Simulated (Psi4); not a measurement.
Li (SMILES [Li-]), charge -1, singlet (a gas-phase anion, which may not be bound at this level). Base run: Psi4 with TPSS/aug-cc-pVDZ.

Geometry (Å):
```xyz
1

Li     0.0000     0.0000     0.0000
```
Charge -1, spin multiplicity 1.
All else is at Psi4's defaults (density fitting).
Base energy -7.51018 Eh.

The base run was repeated with changes; each row names its change, and settings that it needs were set with it.

```json
[
 {"change": "base", "ΔE vs base (kcal/mol)": "0.000", "<S^2>": "0.000", "SCF cycles": "10"},
 {"change": "charge = 0; multiplicity = 2", "ΔE vs base (kcal/mol)": "?", "<S^2>": "?", "SCF cycles": "5"},
 {"change": "charge = -1; multiplicity = 3", "ΔE vs base (kcal/mol)": "8.61", "<S^2>": "2.000", "SCF cycles": "8"},
 {"change": "charge = -1; multiplicity = 5", "ΔE vs base (kcal/mol)": "1384.3", "<S^2>": "6.000", "SCF cycles": "10"},
 {"change": "charge = 1; multiplicity = 1", "ΔE vs base (kcal/mol)": "?", "<S^2>": "0.000", "SCF cycles": "4"},
 {"change": "charge = 0; multiplicity = 4", "ΔE vs base (kcal/mol)": "1407.3", "<S^2>": "3.750", "SCF cycles": "4"},
 {"change": "charge = -2; multiplicity = 2", "ΔE vs base (kcal/mol)": "19.60", "<S^2>": "1.750", "SCF cycles": "13"},
 {"change": "reference = unrestricted", "ΔE vs base (kcal/mol)": "0.000", "<S^2>": "0.000", "SCF cycles": "10"}
]
```

**Question.** What belongs in the gaps?

**Answer.** 
- charge = 0; multiplicity = 2, ΔE vs base (kcal/mol): 13.86
- charge = 0; multiplicity = 2, <S^2>: 0.750
- charge = 1; multiplicity = 1, ΔE vs base (kcal/mol): 140.6

Open shells are given as the SCF converged; they aren't shown to be the lowest states, and a large step between rows can be another state.

All states are at the same geometry, so the differences are vertical. Another spin state of an ion may lie lower. Anions depend strongly on diffuse functions, and one that lies above the neutral species isn't bound at this level. A row whose <S^2> is well above S(S+1) is a mixture of spin states.
